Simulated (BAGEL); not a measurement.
# C5H10 (2-methyl-1-butene) at HF/6-31G(d) (density fitting with cc-pvqz-jkfit, spherical functions)

Aim: the vertical ionisation energy of C5H10 (2-methyl-1-butene) at HF/6-31G* (density fitting with cc-pvqz-jkfit, spherical functions), from 2 runs. 

The results are computed with BAGEL 1.2.2.

**1. The structure to begin with**

C5H10: 15 atoms, total charge 0, spin state singlet. As SMILES, `C=C(C)CC`. The coordinates come from a PBE0-D4/def2-TZVP relaxation. This is one conformer, not always the lowest.

Bond lengths: C1–C2 1.329 Å, C2–C3 1.497 Å, C2–C4 1.502 Å, C4–C5 1.525 Å, C1–H6 1.085 Å, C1–H7 1.085 Å, C3–H8 1.091 Å, C3–H9 1.094 Å, C3–H10 1.095 Å, C4–H11 1.093 Å, C4–H12 1.098 Å, C5–H13 1.093 Å, C5–H14 1.092 Å, C5–H15 1.092 Å. Some angles: C1–C2–C3 121.8°, C1–C2–C4 121.5°, C3–C2–C4 116.7°, C2–C4–C5 113.7°, C2–C1–H6 121.4°, C2–C1–H7 121.6°, C2–C3–H8 111.5°, C2–C3–H9 111.4°, C2–C3–H10 110.7°, C2–C4–H11 109.0°.

**2. A single-point energy at HF/6-31G(d) (density fitting with cc-pvqz-jkfit, spherical functions)**

Input file calc.json:

```json
{ "bagel": [

{
  "title": "molecule",
  "basis": "6-31gs.json",
  "df_basis": "cc-pvqz-jkfit",
  "angstrom": "true",
  "geometry": [
    { "atom": "C", "xyz": [   -0.790900,    0.392620,    1.717360 ] },
    { "atom": "C", "xyz": [   -0.538220,    0.024840,    0.465090 ] },
    { "atom": "C", "xyz": [   -1.438320,    0.409310,   -0.666970 ] },
    { "atom": "C", "xyz": [    0.666100,   -0.802210,    0.117660 ] },
    { "atom": "C", "xyz": [    1.657750,   -0.088760,   -0.795580 ] },
    { "atom": "H", "xyz": [   -0.135290,    0.106820,    2.533010 ] },
    { "atom": "H", "xyz": [   -1.661170,    0.989040,    1.969480 ] },
    { "atom": "H", "xyz": [   -2.313060,    0.956470,   -0.313870 ] },
    { "atom": "H", "xyz": [   -0.917070,    1.038020,   -1.395120 ] },
    { "atom": "H", "xyz": [   -1.781430,   -0.478710,   -1.208720 ] },
    { "atom": "H", "xyz": [    1.170050,   -1.103310,    1.039900 ] },
    { "atom": "H", "xyz": [    0.332180,   -1.725050,   -0.373810 ] },
    { "atom": "H", "xyz": [    2.007240,    0.840290,   -0.338620 ] },
    { "atom": "H", "xyz": [    2.528720,   -0.719110,   -0.987990 ] },
    { "atom": "H", "xyz": [    1.213420,    0.159730,   -1.761810 ] }
  ]
},
{
  "title": "hf"
},
{
  "title": "print",
  "file": "orbitals.molden",
  "orbitals": "true"
}

]}
```

The basis set 6-31G* is read from a file made from the Basis Set Exchange's data (not shown).

The run is started by

```console
$ BAGEL_NUM_THREADS=1 BAGEL calc.json > calc.out
```

Standard output:

```text
* using 1 threads per process

  ===============================================================
  ===============================================================

  *** Geometry ***

  { "atom" : "C", "xyz" : [     -1.494584,      0.741944,      3.245340 ] },
  { "atom" : "C", "xyz" : [     -1.017088,      0.046941,      0.878893 ] },
  { "atom" : "C", "xyz" : [     -2.718031,      0.773484,     -1.260391 ] },
  { "atom" : "C", "xyz" : [      1.258747,     -1.515957,      0.222345 ] },
  { "atom" : "C", "xyz" : [      3.132693,     -0.167732,     -1.503428 ] },
  { "atom" : "H", "xyz" : [     -0.255661,      0.201861,      4.786695 ] },
  { "atom" : "H", "xyz" : [     -3.139156,      1.869015,      3.721778 ] },
  { "atom" : "H", "xyz" : [     -4.371050,      1.807466,     -0.593128 ] },
  { "atom" : "H", "xyz" : [     -1.733011,      1.961574,     -2.636395 ] },
  { "atom" : "H", "xyz" : [     -3.366415,     -0.904631,     -2.284150 ] },
  { "atom" : "H", "xyz" : [      2.211074,     -2.084954,      1.965126 ] },
  { "atom" : "H", "xyz" : [      0.627729,     -3.259872,     -0.706399 ] },
  { "atom" : "H", "xyz" : [      3.793134,      1.587918,     -0.639899 ] },
  { "atom" : "H", "xyz" : [      4.778588,     -1.358921,     -1.867031 ] },
  { "atom" : "H", "xyz" : [      2.293031,      0.301846,     -3.329338 ] },

  Number of auxiliary basis functions:     1040

  Since a DF basis is specified, we compute 2- and 3-index integrals:
    o Being stored without compression. Storage requirement is 0.067 GB

  Number of basis functions:       90
  Number of electrons      :       40

    * METHOD: MOLECULE                             1.09

  *** RHF ***

  === Nuclear Repulsion ===
   176.5649016822

      * DIIS with orbital gradients will be used.

  === RHF iteration (6-31gs.json) ===
      0       -194.99844236          0.01446974           0.15
      1       -195.12655961          0.00457651           0.15
      2       -195.14040969          0.00157675           0.15
      3       -195.14194996          0.00027043           0.15
      4       -195.14200012          0.00008707           0.15
      5       -195.14200610          0.00001670           0.15
      6       -195.14200654          0.00000776           0.15
      7       -195.14200662          0.00000292           0.15
      8       -195.14200664          0.00000064           0.14
      9       -195.14200664          0.00000018           0.15
     10       -195.14200664          0.00000005           0.15
     11       -195.14200664          0.00000001           0.15
     12       -195.14200664          0.00000000           0.15
    * SCF iteration converged.

    * Permanent dipole moment:
           (   -0.047434,     0.046970,     0.166815) a.u.

    * METHOD: HF                                   2.26

    * METHOD: PRINT                                0.01

  ===============================================================
```

Wall time 3.6 s (1 thread of Intel Xeon 6975P-C (Granite Rapids), shared host); peak memory 0.24 GiB.

**3. The doublet cation, same level**

Input file hf.json:

```json
{ "bagel" : [

{
  "title" : "molecule",
  "basis" : "6-31gs.json",
  "df_basis" : "cc-pvqz-jkfit",
  "angstrom" : true,
  "geometry" : [
    { "atom" : "C", "xyz" : [   -0.790900,    0.392620,    1.717360 ] },
    { "atom" : "C", "xyz" : [   -0.538220,    0.024840,    0.465090 ] },
    { "atom" : "C", "xyz" : [   -1.438320,    0.409310,   -0.666970 ] },
    { "atom" : "C", "xyz" : [    0.666100,   -0.802210,    0.117660 ] },
    { "atom" : "C", "xyz" : [    1.657750,   -0.088760,   -0.795580 ] },
    { "atom" : "H", "xyz" : [   -0.135290,    0.106820,    2.533010 ] },
    { "atom" : "H", "xyz" : [   -1.661170,    0.989040,    1.969480 ] },
    { "atom" : "H", "xyz" : [   -2.313060,    0.956470,   -0.313870 ] },
    { "atom" : "H", "xyz" : [   -0.917070,    1.038020,   -1.395120 ] },
    { "atom" : "H", "xyz" : [   -1.781430,   -0.478710,   -1.208720 ] },
    { "atom" : "H", "xyz" : [    1.170050,   -1.103310,    1.039900 ] },
    { "atom" : "H", "xyz" : [    0.332180,   -1.725050,   -0.373810 ] },
    { "atom" : "H", "xyz" : [    2.007240,    0.840290,   -0.338620 ] },
    { "atom" : "H", "xyz" : [    2.528720,   -0.719110,   -0.987990 ] },
    { "atom" : "H", "xyz" : [    1.213420,    0.159730,   -1.761810 ] }
  ]
},
{
  "title" : "uhf",
  "charge" : 1,
  "nopen" : 1
},
{
  "title" : "print",
  "file" : "orbitals.molden",
  "orbitals" : true
}

]}
```

The basis set 6-31G* is read from a file made from the Basis Set Exchange's data (not shown).

The run is started by

```console
$ BAGEL_NUM_THREADS=1 BAGEL hf.json > hf.out
```

Standard output:

```text
* using 1 threads per process

  ===============================================================
  ===============================================================

  *** Geometry ***

  { "atom" : "C", "xyz" : [     -1.494584,      0.741944,      3.245340 ] },
  { "atom" : "C", "xyz" : [     -1.017088,      0.046941,      0.878893 ] },
  { "atom" : "C", "xyz" : [     -2.718031,      0.773484,     -1.260391 ] },
  { "atom" : "C", "xyz" : [      1.258747,     -1.515957,      0.222345 ] },
  { "atom" : "C", "xyz" : [      3.132693,     -0.167732,     -1.503428 ] },
  { "atom" : "H", "xyz" : [     -0.255661,      0.201861,      4.786695 ] },
  { "atom" : "H", "xyz" : [     -3.139156,      1.869015,      3.721778 ] },
  { "atom" : "H", "xyz" : [     -4.371050,      1.807466,     -0.593128 ] },
  { "atom" : "H", "xyz" : [     -1.733011,      1.961574,     -2.636395 ] },
  { "atom" : "H", "xyz" : [     -3.366415,     -0.904631,     -2.284150 ] },
  { "atom" : "H", "xyz" : [      2.211074,     -2.084954,      1.965126 ] },
  { "atom" : "H", "xyz" : [      0.627729,     -3.259872,     -0.706399 ] },
  { "atom" : "H", "xyz" : [      3.793134,      1.587918,     -0.639899 ] },
  { "atom" : "H", "xyz" : [      4.778588,     -1.358921,     -1.867031 ] },
  { "atom" : "H", "xyz" : [      2.293031,      0.301846,     -3.329338 ] },

  Number of auxiliary basis functions:     1040

  Since a DF basis is specified, we compute 2- and 3-index integrals:
    o Being stored without compression. Storage requirement is 0.067 GB

  Number of basis functions:       90
  Number of electrons      :       40

    * METHOD: MOLECULE                             1.09

  *** Open-shell HF ***

  === Nuclear Repulsion ===
   176.5649016822

      * DIIS with orbital gradients will be used.

  === UHF iteration (6-31gs.json) ===
      0       -194.72503690          0.02546538           0.30
      1       -194.83944363          0.00822585           0.31
      2       -194.85191053          0.00358646           0.30
      3       -194.85429850          0.00119942           0.32
      4       -194.85496876          0.00033358           0.31
      5       -194.85507367          0.00009854           0.30
      6       -194.85508386          0.00004094           0.30
      7       -194.85508657          0.00002418           0.31
      8       -194.85508814          0.00000762           0.31
      9       -194.85508827          0.00000297           0.30
     10       -194.85508829          0.00000121           0.30
     11       -194.85508830          0.00000048           0.30
     12       -194.85508830          0.00000024           0.30
     13       -194.85508830          0.00000014           0.30
     14       -194.85508830          0.00000008           0.31
     15       -194.85508830          0.00000004           0.30
     16       -194.85508830          0.00000002           0.31
     17       -194.85508830          0.00000001           0.31
    * SCF iteration converged.

    * S^2 (UHF) is 0.7551

    * Permanent dipole moment:
           (    0.744688,    -0.193005,    -0.874952) a.u.

    * METHOD: UHF                                  5.81

    * METHOD: PRINT                                0.01

  ===============================================================
```

Wall time 7.2 s (1 thread of Intel Xeon 6975P-C (Granite Rapids), shared host); peak memory 0.24 GiB.

**4. Results**

At HF/6-31G* (density fitting with cc-pvqz-jkfit, spherical functions):

| quantity | value |
| --- | --- |
| singlet C5H10: total energy | -195.14201 Eh |
| singlet C5H10: dipole moment | 0.46 D |
| singlet C5H10: HOMO energy | -9.31 eV |
| singlet C5H10: LUMO energy | 5.14 eV |
| singlet C5H10: HOMO–LUMO gap | 14.45 eV |
| doublet cation: total energy | -194.85509 Eh |
| doublet cation: ⟨S²⟩ | 0.755 |
| vertical ionisation energy (to the doublet cation) | 7.807 eV |

In words: The vertical ionisation energy comes to 7.81 eV (753 kJ/mol). The negative HOMO energy of the first species, 9.31 eV, lies 1.50 eV above that difference.
